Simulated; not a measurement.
Reaction (hydrogenolysis of a C–N bond): `NC(N)(F)S` + H₂ → `NC(F)S` + NH₃

Gas-phase electronic energies from the program, PBE0-D4/def2-TZVP geometries. CCSD(T)/CBS adds triple-zeta CCSD(T) − MP2 to the extrapolated MP2 energy (def2 sets, frozen cores). This one scheme is used for every species. One conformer a species, not always the lowest.

`NC(N)(F)S`:

Cartesian coordinates in Å:
```
N 0.264 0.240 -1.230
C -0.259 0.080 0.066
N 0.767 0.019 1.025
F -1.167 1.139 0.372
S -1.361 -1.371 0.170
H 0.871 1.049 -1.291
H -0.481 0.321 -1.908
H 1.376 0.828 0.974
H 0.381 -0.058 1.956
H -0.392 -2.248 -0.133
```

H₂:

Cartesian coordinates in Å:
```
H 0.342 0.091 -0.118
H -0.342 -0.091 0.118
```

`NC(F)S`:

Cartesian coordinates in Å:
```
N -0.739 1.001 0.157
C -0.113 -0.254 0.252
F 0.442 -0.415 1.502
S 1.210 -0.443 -0.993
H -0.106 1.759 -0.059
H -1.539 1.005 -0.456
H -0.853 -1.047 0.126
H 1.699 -1.606 -0.530
```

NH₃:

Z-matrix (Å, degrees):
```
N
H 1 1.013
H 1 1.013 2 107.1
H 1 1.013 2 107.1 3 -114.5
```

| species | CCSD/CBS(def2) energy (Eh) |
| --- | --- |
| `NC(N)(F)S` | -647.98939 |
| H₂ | -1.17544 |
| `NC(F)S` | -592.68362 |
| NH₃ | -56.50119 |

(1) Work out ΔE.

(2) What do rigid-rotor, harmonic-oscillator terms from PBE0-D4/def2-TZVP frequencies (298.15 K, 1 bar) make of the CCSD(T)/CBS value? (An estimate is asked.)

Largest T1 diagnostic among the species: 0.011.

## Answers

(1) ΔE = (-592.68362) + (-56.50119) − (-647.98939) − (-1.17544) = -0.01998 Eh = -52.5 kJ/mol. CCSD(T)/CBS gives -47.3 kJ/mol.

(2) The program gave: ΔZPE = +20.1 kJ/mol, ΔH = -28.7 kJ/mol, ΔS = 41 J/(mol·K), ΔG = -41.0 kJ/mol.

Leaving LDA and LC-ωPBE aside and taking each functional with its dispersion term where it has one, the values, not all of them listed here, spread over 14.3 kJ/mol, from B2PLYP to revPBE-D4. LDA lies +17.1 kJ/mol from PBE without D4. At CCSD(T), def2-SVP lies +24.1 kJ/mol from the extrapolated value and def2-TZVPP +1.3 kJ/mol.

Wall-clock times of runs on species here (2 to 10 atoms): revPBE-D4/def2-TZVPP single point (4 runs), 0.1 to 1.9 s each; PBE0-D4/def2-TZVPP single point (4 runs), 0.05 to 2.5 s each; CCSD(T)/def2-SVP single point (4 runs), 0.1 to 2.7 s each; LC-wPBE/def2-TZVPP single point (3 runs), 0.75 to 2.1 s each; CCSD(T)/def2-TZVPP single point (4 runs), 0.1 to 62 s each; PBE0-D4/def2-TZVP vibrational analysis (4 runs), 0.15 to 85 s each. They ran on 2 to 4 threads of various AMD EPYC, Arm Neoverse and Intel Xeon processors (where recorded). Some hosts were shared, and the program was a development build.
